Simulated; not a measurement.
An input meant for the cluster Mg2S⁺ (charge 1, doublet).

```yaml
crystal:
  periodic: [false, false, false]
  atoms:
    - {symbol: Mg, position_ang: [-0.259301, -0.752070, 1.844626]}
    - {symbol: Mg, position_ang: [-0.393865, 0.468511, -1.913338]}
    - {symbol: S, position_ang: [0.653166, 0.283559, 0.068712]}
basis:
  gaussian: {orbitals: def2-mTZVP, nuclear_model: gaussian}
total_charge: 1
magnetization: {spin_polarized: true, initial_magnetization: 7}
hamiltonian: {xc: {name: B3LYP5}}
scf: {omitted_lower_state_checks: [starts]}
```

```sh
$ dft run in.yaml --threads 4 --pin off --events-out ev --progress --plain --max-ram 3916MiB
```

Shortened log:

```
Functional definition: B3LYP5
485 factors; integrals over basis functions are off by at most 3.1e-4 eV
mean field evaluation 1: about -21694.1425 eV, gradient 6.5e0 eV
mean field evaluation 2: about -21694.3424 eV, gradient 4.4e0 eV
mean field evaluation 4: about -21694.4612 eV, gradient 2.8e-1 eV
mean field evaluation 8: about -21694.9891 eV, gradient 6.2e-2 eV
mean field evaluation 16: about -21694.9892 eV, gradient 2.6e-5 eV
mean field -21694.98919715 eV, -797.2761476033 hartree, gradient 2.6e-5 eV, S^2 15.750389; 0 other end points of the search recorded, 0 dependent functions left out
reference -21694.98942552 eV, -797.2761559960 hartree; 23, 16 occupied and 27, 34 virtual orbitals, 485 factors
Total energy: -21694.98942552 eV, -797.2761559960 hartree
Checks for a lower state left out: starts
```

**Question.** Something in this input is off. What?

**Answer.** The spin is set far too high (7 unpaired electrons typed, 1 in the doublet as meant). Self-consistency was reached. The result belongs to that input, not to the species as meant.

Timing: the calculation behind this (3 atoms in its input) took 0.75 s of wall time on 4 threads of Arm Neoverse V1. The host was shared with other jobs. The program was a development build.
